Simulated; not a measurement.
`FC#CS`. The species carries charge 0 and has multiplicity 1. The structure was optimised at the PBE0-D4/def2-TZVP level. It is one conformer, not always the lowest.

```xyz
5

F    -2.332   -0.040    0.814
C    -1.167   -0.078    0.304
C    -0.065   -0.106   -0.163
S     1.425   -0.226   -0.937
H     2.140    0.450   -0.019
```

What is the dipole moment at PBE/def2-TZVPP? (Best estimate.)

The program gave: 0.83 D, with components (0.52, 0.40, 0.51) D in this frame, pointing from negative to positive charge.

And with r2SCAN, B3LYP, ωB97M-V? (An estimate is asked.)

The calculation gave: r2SCAN 0.86 D, B3LYP 0.89 D, ωB97M-V 0.87 D.

Give the Mulliken charges with PBE, r2SCAN, ωB97M-V in def2-TZVPP. (Estimate.)

The program gave:
```csv
atom,PBE,r2SCAN,ωB97M-V
F1,-0.09,-0.13,-0.14
C2,0.24,0.32,0.32
C3,-0.20,-0.25,-0.27
S4,-0.07,-0.05,-0.04
H5,0.12,0.11,0.12
```

B3LYP here is the variant with VWN-RPA as its local correlation; programs differ in this.

Wall-clock times of runs on this molecule (5 atoms): PBE0-D4/def2-TZVPP single point, 1.2 s; PBE0-D4/def2-TZVP vibrational analysis, 33 s. They ran on 2 threads of Arm Neoverse V2. The hosts were shared, so the times are rough. The program was a development build.
